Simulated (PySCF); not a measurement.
Consider 2,3-butadien-1-ol, `C=C=CCO` (C4H6O). Atom numbers as in the mapped SMILES `[CH2:1]=[C:2]=[CH:3][CH2:4][OH:5]`.

Computed at M06-2X/def2-TZVP // PBE0-D3(BJ)/def2-SVP with PySCF (density fitting, grid level 3). Zero-point and thermal terms (298.15 K, 1 bar) come from unscaled GFN2-xTB harmonic frequencies, with soft modes damped to free rotors in the entropy. These were taken at the GFN2-xTB minima.

Question: Rank these bonds by dissociation enthalpy, weakest first.
A. C3–H
B. C4–H
C. C3–C4
D. O5–H

Answer: C (329 kJ/mol), B (350 kJ/mol), A (376 kJ/mol), D (431 kJ/mol).

Not ranked, since the method can't order them against a listed neighbour: C4–O5 (352 kJ/mol), C1–H (381 kJ/mol).

Question: For C4–H, what are ΔE (electronic) and ΔG(298 K) of the homolysis?

Answer: ΔE = 379 and ΔG = 315 kJ/mol, beside ΔH = 350 kJ/mol. The radicals are `C=C=C[CH]O` and H•.

Note: the order of C4–H and C4–O5, of C3–H and C1–H is undecided: the gaps lie inside the method's error (some 10 kJ/mol, one structure a species); radicals beside a multiple bond are drawn in one resonance form, and their spin spreads.

Cost: the PySCF run behind this (11 atoms in its input) took 4.9 min of wall time on one thread of Arm Neoverse V2, with a peak memory of 0.59 GiB. The host was shared with other jobs.
